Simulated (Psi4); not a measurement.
**B3LYP/6-31G(d) (Cartesian functions) run of C2H2FS− (SMILES C=C(F)[S-])**

What is the vertical ionisation energy of C2H2FS− at B3LYP/6-31G* (Cartesian functions)? 

The calculation is run with Psi4 1.11.

2 further runs of the same task are left out: 2 set aside as unsound or not needed.

### 1 The structure to begin with

C2H2FS−: 6 atoms, total charge -1, spin state singlet. As SMILES, `C=C(F)[S-]`. Geometry: relaxed at GFN2-xTB.

Bond lengths: C1–C2 1.339 Å, C2–F3 1.399 Å, C2–S4 1.684 Å, C1–H5 1.074 Å, C1–H6 1.079 Å. Angles: C1–C2–F3 114.8°, C1–C2–S4 129.1°, F3–C2–S4 116.1°, C2–C1–H5 120.2°, C2–C1–H6 121.5°, H5–C1–H6 118.3°.

### 2 A single-point energy at B3LYP/6-31G(d) (Cartesian functions)

run.py

```python
import psi4

psi4.set_memory(1600000000)
psi4.set_num_threads(1)
psi4.set_output_file('output.dat', False)

m = psi4.geometry("""
-1 1
C     -0.134120     0.748510     0.017720
C      0.106370    -0.569060    -0.000420
F      0.607450    -1.090970     1.196540
S     -0.110620    -1.670340    -1.255710
H     -0.520330     1.238760    -0.856410
H      0.051250     1.343090     0.898280
units angstrom
symmetry c1
""")

psi4.set_options({
    'basis': '6-31G*',
    'reference': 'rks',
    'puream': False,
    'e_convergence': 1e-09,
    'd_convergence': 1e-08,
    'scf_type': 'pk',
    'dft_radial_points': 99,
    'dft_spherical_points': 590,
})

e_tot, wfn = psi4.energy('b3lyp', molecule=m, return_wfn=True)
print(f'b3lyp energy: {e_tot:.10f} Eh')
for k, v in sorted(psi4.core.scalar_variables().items()):
    print(f'{k:45s} {v:18.10f}')
```

Launch:

```sh
$ python run.py
```

output.dat:

```text
[...]
  Running in c1 symmetry.
[...]
  Nuclear repulsion =  142.551973020014003
[...]
  Multiplicity = 1
[...]
  Nalpha       = 20
  Nbeta        = 20
[...]
    Number of basis functions: 68
[...]
   @RKS iter   1:  -575.20466652061555   -2.55481e-01   9.87661e-03 ADIIS/DIIS
[...]
   @RKS iter  12:  -575.45616544657332    1.13687e-12   3.14012e-09 DIIS
[...]
    Orbital Energies [Eh]
    ---------------------
    Doubly Occupied:
       1A    -88.602309     2A    -24.484347     3A    -10.073194
       4A     -9.965629     5A     -7.665146     6A     -5.630656
       7A     -5.623685     8A     -5.622393     9A     -0.986789
      10A     -0.572974    11A     -0.467723    12A     -0.354157
      13A     -0.272507    14A     -0.246127    15A     -0.236087
      16A     -0.188646    17A     -0.130653    18A     -0.081592
      19A     -0.001071    20A      0.017230
[...]
  @RKS Final Energy:  -575.45616544657332
   => Energetics <=
    Nuclear Repulsion Energy =            142.5519730200140032
    One-Electron Energy =               -1085.9664114219485782
    Two-Electron Energy =                 406.6981459485917298
    DFT Exchange-Correlation Energy =     -38.7398729932303993
    Empirical Dispersion Energy =           0.0000000000000000
    VV10 Nonlocal Energy =                  0.0000000000000000
    Total Energy =                       -575.4561654465733227
[...]
 Multipole Moments:
 ------------------------------------------------------------------------------------
     Multipole            Electronic (a.u.)      Nuclear  (a.u.)        Total (a.u.)
 ------------------------------------------------------------------------------------
 L = 1.  Multiply by 2.5417464519 to convert [e a0] to [Debye]
 Dipole X            :          1.2638402           -1.1052769            0.1585633
 Dipole Y            :         -3.6884168            4.2687690            0.5803522
 Dipole Z            :          1.7017529           -0.9090479            0.7927051
 Magnitude           :                                                    0.9951544
[...]
```

Standard output:

```text
b3lyp energy: -575.4561654466 Eh
CURRENT ENERGY                                   -575.4561654466
CURRENT REFERENCE ENERGY                         -575.4561654466
DD SOLVATION ENERGY                                 0.0000000000
DFT FUNCTIONAL TOTAL ENERGY                      -575.4561654466
DFT TOTAL ENERGY                                 -575.4561654466
DFT VV10 ENERGY                                     0.0000000000
DFT XC ENERGY                                     -38.7398729932
GRID ELECTRONS ALPHA                               19.9999999989
GRID ELECTRONS BETA                                19.9999999989
GRID ELECTRONS TOTAL                               39.9999999979
NUCLEAR REPULSION ENERGY                          142.5519730200
ONE-ELECTRON ENERGY                             -1085.9664114219
PCM POLARIZATION ENERGY                             0.0000000000
PE ENERGY                                           0.0000000000
SCF ITERATION ENERGY                             -575.4561654466
SCF ITERATIONS                                     12.0000000000
SCF TOTAL ENERGY                                 -575.4561654466
TWO-ELECTRON ENERGY                               406.6981459486
XC GRID RADIAL POINTS                              99.0000000000
XC GRID SPHERICAL POINTS                          590.0000000000
XC GRID TOTAL POINTS                           331314.0000000000
```

Run time: 14 s. Hardware: 1 thread of Intel Xeon Platinum 8259CL at 2.50GHz (Skylake/Cascade Lake), shared host; peak memory 0.83 GiB.

### 3 Doublet neutral C2H2FS: energy and gradient at UB3LYP/6-31G(d) (Cartesian functions)

c2h2fs.inp

```
memory 1600 mb

molecule m {
  0 2
  C
  C 1 1.339461
  F 2 1.398637 1 114.82141
  S 2 1.68394 1 129.06943 3 179.99768
  H 1 1.074061 2 120.1671 3 179.99165
  H 1 1.078551 5 118.33511 2 179.99807
  symmetry c1
  no_reorient
  no_com
}

set {
  basis 6-31G*
  reference uks
  puream false
  e_convergence 1e-09
  d_convergence 1e-08
  scf_type pk
  dft_radial_points 99
  dft_spherical_points 590
  maxiter 200
}

result, w = gradient('b3lyp', return_wfn=True)
print_variables()
```

Launch:

```sh
$ psi4 -n 1 c2h2fs.inp c2h2fs.out
```

c2h2fs.out, shortened:

```text
[...]
  Running in c1 symmetry.
[...]
  Nuclear repulsion =  142.551973050027414
[...]
  Multiplicity = 2
[...]
  Nalpha       = 20
  Nbeta        = 19
[...]
    Number of basis functions: 68
[...]
   @UKS iter   1:  -575.24709773308530   -2.97913e-01   7.52934e-03 DIIS/ADIIS
[...]
   @UKS iter  15:  -575.38281875140285   -2.84217e-12   6.87991e-09 DIIS
[...]
   @S^2 Observed:                7.731877500E-01
[...]
  @UKS Final Energy:  -575.38281875140285
   => Energetics <=
    Nuclear Repulsion Energy =            142.5519730500274136
    One-Electron Energy =               -1076.0484420948400839
    Two-Electron Energy =                 396.6017272755813110
    DFT Exchange-Correlation Energy =     -38.4880769821714921
    Empirical Dispersion Energy =           0.0000000000000000
    VV10 Nonlocal Energy =                  0.0000000000000000
    Total Energy =                       -575.3828187514028514
[...]
 Multipole Moments:
 ------------------------------------------------------------------------------------
     Multipole            Electronic (a.u.)      Nuclear  (a.u.)        Total (a.u.)
 ------------------------------------------------------------------------------------
 L = 1.  Multiply by 2.5417464519 to convert [e a0] to [Debye]
 Dipole X            :          0.0000278           -0.0000504           -0.0000226
 Dipole Y            :         -1.0108739            1.0202764            0.0094025
 Dipole Z            :          3.4097521           -4.3851380           -0.9753859
 Magnitude           :                                                    0.9754313
[...]
  -Total Gradient:
     Atom            X                  Y                   Z
    ------   -----------------  -----------------  -----------------
       1        0.000002620042    -0.002977446551     0.026471855482
       2        0.000000123880     0.027112177166    -0.045143587107
       3       -0.000002066938    -0.020901409215     0.011592231624
       4        0.000001109694    -0.002397444621     0.002815661669
       5       -0.000002432147    -0.005776799966     0.003028719851
       6        0.000000645902     0.004932872069     0.001226848561
[...]
```

Wall time 29 s (1 thread of Intel Xeon Platinum 8259CL at 2.50GHz (Skylake/Cascade Lake), shared host); peak memory 0.83 GiB.

### 4 Results

At B3LYP/6-31G* (Cartesian functions):

| quantity | value |
| --- | --- |
| singlet C2H2FS−: total energy | -575.45617 Eh |
| singlet C2H2FS−: HOMO energy | 0.47 eV |
| singlet C2H2FS−: LUMO energy | 6.39 eV |
| singlet C2H2FS−: HOMO–LUMO gap (to an unbound level, set by the basis) | 5.92 eV |
| doublet neutral C2H2FS: total energy | -575.38282 Eh |
| doublet neutral C2H2FS: dipole moment | 2.48 D |
| doublet neutral C2H2FS: HOMO energy (highest over α and β) | -6.86 eV |
| doublet neutral C2H2FS: LUMO energy (lowest over α and β) | -4.45 eV |
| doublet neutral C2H2FS: ⟨S²⟩ | 0.773 |
| doublet neutral C2H2FS: largest force on an atom | 2.708 eV/Å |
| vertical detachment energy (to the doublet neutral) | 1.996 eV |

Removing an electron at fixed nuclei costs 2.00 eV (193 kJ/mol). The negative HOMO energy of the first species, -0.47 eV, lies 2.46 eV below that difference. The HOMO (singlet C2H2FS−) lies at positive energy, 0.47 eV; only total energies tell whether the electron is bound.
